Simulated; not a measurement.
Input for the program: R-B2PLYP/def2-TZVPPD on H2O (SMILES O). Files ending in .json are basis or fitting sets from the Basis Set Exchange.

Input:
```yaml
crystal:
  periodic: [false, false, false]
  atoms:
    - {symbol: O, position_ang: [0.15116475, 0.71027261, -0.13049501]}
    - {symbol: H, position_ang: [-0.59643395, 1.24287181, 0.16187523]}
    - {symbol: H, position_ang: [-0.19445424, -0.18669748, -0.19489409]}
basis:
  gaussian:
    orbitals: def2-TZVPPD.json
hamiltonian:
  xc: {name: B2PLYP}
magnetization: {spin_polarized: false}
correlation: {electrons: outside_noble_gas}
scf: {lower_state_search: off}
```

### Question
Predict the final total energy.

### Answer
-76.4164 hartree.
